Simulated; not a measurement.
Input file for the program: R-CCSD(T)/cc-pVTZ on CH3F (SMILES CF), a point of a bond scan (R = 1.389 Å).

Input:
```yaml
crystal:
  periodic: [false, false, false]
  atoms:
    - {symbol: C, position_ang: [-0.62647795, 0.09105665, 0.06073865]}
    - {symbol: F, position_ang: [0.74205235, -0.10785503, -0.07194388]}
    - {symbol: H, position_ang: [-0.90565264, -0.06687285, 1.10338236]}
    - {symbol: H, position_ang: [-0.86462950, 1.11200549, -0.24081309]}
    - {symbol: H, position_ang: [-1.14932132, -0.62077725, -0.57950621]}
basis:
  gaussian:
    orbitals: cc-pVTZ
    pivot_positions_ang: [[-0.62647795, 0.09105665, 0.06073865], [0.74205235, -0.10785503, -0.07194388], [-0.90565264, -0.06687285, 1.10338236], [-0.86462950, 1.11200549, -0.24081309], [-1.14932132, -0.62077725, -0.57950621]]
magnetization: {spin_polarized: false}
correlation: {method: ccsd_t, electrons: outside_noble_gas}
scf: {lower_state_search: off}
output: {orbitals: {seedname: ./end}}
```

Task: Predict the final total energy.

Result: -139.5579 hartree (reference determinant -139.0941, T1 diagnostic 0.009).

Task: How many basis functions does it have, and what does it roughly cost on one machine?

Result: 102 functions; very roughly 6 core-seconds.
